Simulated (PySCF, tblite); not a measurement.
Isomers of C5H6N (doublet state). Method: GFN2-xTB as coded in tblite; computed harmonic values from a numerical Hessian at the method's own geometry, unscaled. Errors from tens to a few hundred cm⁻¹ against measured bands are possible. One conformer each. Open shells enter through the occupations alone, without spin polarisation, and single modes of such species can be off by tens of per cent.

Electronic energies: B3LYP/pcH-1 single points on the GFN2-xTB geometries (PySCF, gas phase).

```
        SMILES  electronic energy, lowest = 0 (kcal/mol)
 C=[C]/C=C/N=C                                       6.4
 C=C/C=[C]/N=C                                       7.4
[CH2]C#C/C=N\C                                       8.2
    C=[C]CCC#N                                       0.0
```

Q: How do GFN2-xTB zero-point energies change the relative energies?

A: 
```json
{"SMILES": "C=[C]CCC#N", "ZPE (kcal/mol)": "56.8", "of it from modes above 1550 cm⁻¹": "31.2", "electronic (kcal/mol)": "0.0", "with ZPE, lowest = 0 (kcal/mol)": "0.0", "lowest mode (cm⁻¹)": "39", "rings": "0"}
{"SMILES": "C=[C]/C=C/N=C", "ZPE (kcal/mol)": "56.0", "of it from modes above 1550 cm⁻¹": "31.1", "electronic (kcal/mol)": "6.4", "with ZPE, lowest = 0 (kcal/mol)": "5.6", "lowest mode (cm⁻¹)": "97", "rings": "0"}
{"SMILES": "C=C/C=[C]/N=C", "ZPE (kcal/mol)": "55.8", "of it from modes above 1550 cm⁻¹": "31.9", "electronic (kcal/mol)": "7.4", "with ZPE, lowest = 0 (kcal/mol)": "6.5", "lowest mode (cm⁻¹)": "80", "rings": "0"}
{"SMILES": "[CH2]C#C/C=N\\C", "ZPE (kcal/mol)": "56.2", "of it from modes above 1550 cm⁻¹": "31.0", "electronic (kcal/mol)": "8.2", "with ZPE, lowest = 0 (kcal/mol)": "7.5", "lowest mode (cm⁻¹)": "89", "rings": "0"}
```

The zero-point energies span 1.0 kcal/mol, from `C=C/C=[C]/N=C` to `C=[C]CCC#N`. The order is unchanged.

Q: And how do the electronic energies of GFN2-xTB itself compare?

A: `C=[C]CCC#N` 17.4; `C=[C]/C=C/N=C` 4.1; `C=C/C=[C]/N=C` 0.0; `[CH2]C#C/C=N\C` 5.7 kcal/mol, lowest = 0. Against the energies above, taken from the same isomer `C=[C]CCC#N`, the largest difference is 24.8 kcal/mol.

Q: What do entropy and thermal enthalpy add at 298.15 K and 1 bar (rigid rotor, harmonic oscillator, one conformer each)?

A: 
```
        SMILES  point group  symmetry number  S (cal/(mol K))  H − H(0) (kcal/mol)  ZPE + H − H(0) − TS (kcal/mol)
    C=[C]CCC#N           C1                1             85.7                 5.14                            36.4
 C=[C]/C=C/N=C           C1                1             81.6                 4.92                            36.6
 C=C/C=[C]/N=C           C1                1             84.8                 5.34                            35.9
[CH2]C#C/C=N\C           Cs                1             85.6                 5.33                            36.0
```

S holds R ln(2S + 1) for the spin.

Wall-clock times with 12 atoms in the input: PySCF (4 runs), 28 to 33 s each. They ran on one thread of Arm Neoverse V1 or Arm Neoverse V2. The times give a sense of scale. The hosts were shared, so the times are rough.
